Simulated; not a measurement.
System: antifluorite Mg2Sn. Method: HSE06 (PAW).

Numerical settings: plane-wave cutoff 520 eV, 8×8×8 k mesh, scalar-relativistic PAW data made under PBE.

Computed at the level's own relaxed cell.

Hill averages of the elastic tensor: K = 45.2 GPa, G = 35.0 GPa. Volume 25.832 Å³/atom, mean atomic mass 55.773 u.

Question: Work out the density, the sound velocities of a polycrystal and the elastic Debye temperature at this level.

Answer: ρ = 1.66054 × 55.773/25.832 = 3.585 g/cm³. v_l = √[(K + 4G/3)/ρ] = 5.062 km/s and v_t = √(G/ρ) = 3.125 km/s. The mean follows from 3/v_m³ = 1/v_l³ + 2/v_t³: v_m = 3.447 km/s. Θ_D = (ħ/k_B) v_m (6π²/V)^(1/3) = 76.38 K Å s/km × 3.447 × 1.3186 Å⁻¹ = 347 K, counting all atoms of the cell.

Note: the run passed through a metallic state, so it can have ended on another state than the lowest.

The program is a quantum-chemistry and plane-wave code.
